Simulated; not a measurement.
SiH, multiplicity 2 (the spin of the measured ground state), most abundant isotopes (1.0078 and 27.9769 u). Constants from fifth-degree fits in 1/R to seven points on the lowest solution found; no spin–orbit coupling, no relativity up to Kr; ω_e x_e and α_e move by some per cent with the fit.

Cores are frozen in the correlated methods.

Programs: an electronic-structure code (Gaussian orbitals). Values without a source in brackets are computed.

Total energies (hartree; each atom in its lowest state at that level) and vibrational constants (cm⁻¹):

```json
[
 {"level": "PBE/def2-TZVPP", "E(SiH) at r_e": "-289.837216", "E(H)": "-0.499616", "E(Si)": "-289.222893", "ω_e": "1952", "ω_e x_e": "33"},
 {"level": "B3LYP/def2-TZVPP", "E(SiH) at r_e": "-290.013665", "E(H)": "-0.502154", "E(Si)": "-289.392085", "ω_e": "2008", "ω_e x_e": "33"},
 {"level": "wB97M-V/def2-TZVPP", "E(SiH) at r_e": "-289.965584", "E(H)": "-0.494111", "E(Si)": "-289.352501", "ω_e": "2051", "ω_e x_e": "32"},
 {"level": "CCSD(T)/def2-QZVPP", "E(SiH) at r_e": "-289.554828", "E(H)": "-0.499983", "E(Si)": "-288.938388", "ω_e": "2049", "ω_e x_e": "36"}
]
```

Q: Work out D_e and D₀ in eV.

A: 
D_e = E(H) + E(Si) − E(molecule), times 27.2114 eV; D₀ = D_e − (ω_e/2 − ω_e x_e/4)/8065.54.
- PBE/def2-TZVPP: D_e = 3.121, zero point 0.120, D₀ = 3.001 eV
- B3LYP/def2-TZVPP: D_e = 3.250, zero point 0.123, D₀ = 3.126 eV
- wB97M-V/def2-TZVPP: D_e = 3.237, zero point 0.126, D₀ = 3.111 eV
- CCSD(T)/def2-QZVPP: D_e = 3.169, zero point 0.126, D₀ = 3.043 eV
No counterpoise correction is made.

The program is an electronic-structure code.
